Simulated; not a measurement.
Molecular dynamics of AlH5OSi

Input:

```yaml
crystal:
  periodic: [false, false, false]
  atoms:
    - { symbol: Al, position_ang: [-0.004563, 0.009111, -0.222809] }
    - { symbol: O, position_ang: [-0.712512, -0.211788, 1.317015] }
    - { symbol: Si, position_ang: [-1.415003, -0.44565, 2.838929] }
    - { symbol: H, position_ang: [-2.646643, -1.305199, 2.723268] }
    - { symbol: H, position_ang: [-0.443838, -1.125654, 3.768166] }
    - { symbol: H, position_ang: [-1.804238, 0.882513, 3.431387] }
    - { symbol: H, position_ang: [1.584645, 0.205525, -0.312584] }
    - { symbol: H, position_ang: [-0.960848, 0.010442, -1.510372] }
basis:
  gaussian: { orbitals: "6-31G" }
hamiltonian:
  xc: r2scan
  dispersion: d4
md:
  timestep: 0.25
  n_steps: 300
  ensemble: nvt_nose_hoover
  temperature: 1500.0
  initial_velocities: maxwell_boltzmann
  seed: 514865
```

Run as:

```bash
$ dft run input.yaml --threads 1 --pin off --max-ram 2048MiB --backend cpu --events-out ev --progress --plain --runs-dir out
```

It starts from a relaxed structure.

Output, in part (step lines, the closing report, with atoms numbered from 0):

```
md step     0: t =     0.00 fs  T =  1500.0 K  F+E_penalty+E_count = -16599.06624592 eV  E_kin = 1.163340 eV  conserved = -16597.90290593 eV  (22 SCF iters)
md step     1: t =     0.25 fs  T =  1497.6 K  F+E_penalty+E_count = -16599.06439515 eV  E_kin = 1.161493 eV  conserved = -16597.90290258 eV  (19 SCF iters)
md step     2: t =     0.50 fs  T =  1490.5 K  F+E_penalty+E_count = -16599.05886087 eV  E_kin = 1.155965 eV  conserved = -16597.90289613 eV  (20 SCF iters)
md step     3: t =     0.75 fs  T =  1478.7 K  F+E_penalty+E_count = -16599.04974064 eV  E_kin = 1.146854 eV  conserved = -16597.90288686 eV  (20 SCF iters)
md step     4: t =     1.00 fs  T =  1462.6 K  F+E_penalty+E_count = -16599.03717938 eV  E_kin = 1.134305 eV  conserved = -16597.90287480 eV  (20 SCF iters)
md step     5: t =     1.25 fs  T =  1442.2 K  F+E_penalty+E_count = -16599.02136633 eV  E_kin = 1.118507 eV  conserved = -16597.90286036 eV  (20 SCF iters)
md step     6: t =     1.50 fs  T =  1417.9 K  F+E_penalty+E_count = -16599.00252985 eV  E_kin = 1.099688 eV  conserved = -16597.90284413 eV  (20 SCF iters)
md step     7: t =     1.75 fs  T =  1390.1 K  F+E_penalty+E_count = -16598.98093059 eV  E_kin = 1.078109 eV  conserved = -16597.90282630 eV  (20 SCF iters)
[... lines left out ...]
md step   297: t =    74.25 fs  T =   465.5 K  F+E_penalty+E_count = -16598.10852507 eV  E_kin = 0.360985 eV  conserved = -16597.90246763 eV  (19 SCF iters)
md step   298: t =    74.50 fs  T =   482.2 K  F+E_penalty+E_count = -16598.12079424 eV  E_kin = 0.373967 eV  conserved = -16597.90247770 eV  (19 SCF iters)
md step   299: t =    74.75 fs  T =   502.4 K  F+E_penalty+E_count = -16598.13574849 eV  E_kin = 0.389662 eV  conserved = -16597.90249152 eV  (18 SCF iters)
md step   300: t =    75.00 fs  T =   525.9 K  F+E_penalty+E_count = -16598.15316257 eV  E_kin = 0.407851 eV  conserved = -16597.90250891 eV  (23 SCF iters)
Total energy: -16598.15317666 eV, -609.9708786099 hartree
Atom 0 at    -0.014670    -0.081122    -0.085998 Å, force    -0.090370    -0.751584     0.911914 eV/Å
Atom 1 at    -1.091023     0.129844     1.269059 Å, force     1.165298     1.850489    -4.798211 eV/Å
Atom 2 at    -1.239254    -0.492099     2.729815 Å, force    -1.779864    -0.745099     3.369507 eV/Å
Atom 3 at    -2.282886    -1.555514     2.539013 Å, force    -0.179879    -0.145320     0.483924 eV/Å
Atom 4 at    -0.051703    -1.143526     3.308223 Å, force     0.631498    -0.156123     0.237247 eV/Å
Atom 5 at    -1.714899     0.683200     3.570052 Å, force     0.072947    -0.479015     0.273031 eV/Å
Atom 6 at     1.045311    -1.105335     0.439859 Å, force     0.695000    -0.312687     0.272198 eV/Å
Atom 7 at     0.114791     0.075867    -1.618081 Å, force    -0.514630     0.739338    -0.749609 eV/Å
Dipole moment:     0.095831     0.121618    -0.096792 e Å
```

The steps, from the saved trajectory:

```
time (fs)  T (K)  potential energy less start (eV)  conserved less start (meV/atom)
        0   1500                             0.000                             0.00
      2.5   1289                             0.164                             0.02
        5    886                             0.477                             0.04
      7.5    611                             0.690                             0.04
       10    562                             0.729                             0.04
     12.5    685                             0.634                             0.03
       15    821                             0.531                             0.02
     17.5    811                             0.541                             0.03
       20    787                             0.562                             0.04
     22.5    910                             0.470                             0.03
       25   1062                             0.355                             0.02
     27.5   1100                             0.331                             0.02
       30   1046                             0.378                             0.02
     32.5    866                             0.522                             0.02
       35    599                             0.733                             0.04
     37.5    437                             0.862                             0.04
       40    435                             0.867                             0.03
     42.5    485                             0.831                             0.03
       45    567                             0.772                             0.03
     47.5    670                             0.698                             0.03
       50    763                             0.633                             0.03
     52.5    823                             0.594                             0.03
       55    829                             0.598                             0.03
     57.5    838                             0.601                             0.04
       60    893                             0.568                             0.03
     62.5    951                             0.534                             0.03
       65    945                             0.551                             0.03
     67.5    856                             0.632                             0.02
       70    657                             0.797                             0.03
     72.5    454                             0.962                             0.05
       75    526                             0.913                             0.05
```

The run went to its last step. The conserved energy stayed within 0.056 meV per atom of its start (net change 0.05 meV per atom), so the integration is sound. The mean temperature of the second half is 53 % below the set value. A run of 0.075 ps of so small a system gives no equilibrium averages. Limits of this set-up: no polarisation functions.

The same pairs are bonded in the first frame and the last. Pairs count as bonded within 1.25 times the sum of covalent radii (0.12 Å more for H–H).

Last frame:

```xyz
8
Properties=species:S:1:pos:R:3
Al -0.015 -0.081 -0.086
O -1.091 0.130 1.269
Si -1.239 -0.492 2.730
H -2.283 -1.556 2.539
H -0.052 -1.143 3.308
H -1.715 0.683 3.570
H 1.045 -1.105 0.440
H 0.115 0.076 -1.618
```

Run time: 13 min on 1 thread of Arm Neoverse V2 (shared host), peak memory 0.11 GiB.
